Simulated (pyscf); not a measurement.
Two of the elementary routes open to `[Cl][CH2][Cl]` + `[H]` [doublet] in the gas phase (doublet surface):
A. `[CH3][Cl]` + `[Cl]` [doublet] (C–Cl broken; C–H formed)
B. `[ClH]` + `[CH2][Cl]` [doublet] (C–Cl broken; Cl–H formed)

Structures and frequencies: ωB97X-D3(BJ)/def2-SVP in PySCF. MP2 and CC: frozen core, UHF for open shells. ΔMP2 is the change of the MP2 total energy from the triple- to the quadruple-zeta basis.

**Question.** Rank the routes by free-energy barrier at 1200 K, lowest first, for CCSD(T)/def2-TZVPP + ΔMP2(QZVPP) energies (ideal gas, 1 atm, RRHO with modes under 100 cm⁻¹ raised to 100, one conformer, R ln 2 for rigid chiral ones).

**Answer.** B (1.40 eV), A (2.30 eV)

Route B is the fastest of these, ahead of the next by 0.90 eV. The most stable products are those of B (ΔG = -1.68 eV), so kinetics and thermodynamics agree. At 298 K B is still the fastest. A: On the product side the descent ends in what is likely a three-electron adduct, which functionals tend to overbind, 0.28 eV under the separated species and 2.44 eV under the saddle at ωB97X-D3(BJ)/def2-TZVP. Only these routes are compared: hydrogen abstraction, which gives CHCl₂ + H₂, is also open and is not ranked here. Each barrier is that of the saddle found, and lower ones may exist. The CCSD(T) − MP2 part came from the unnamed code, without density fitting, on the same reference. Left out: orbital degeneracy and the spin-orbit lowering of Cl.
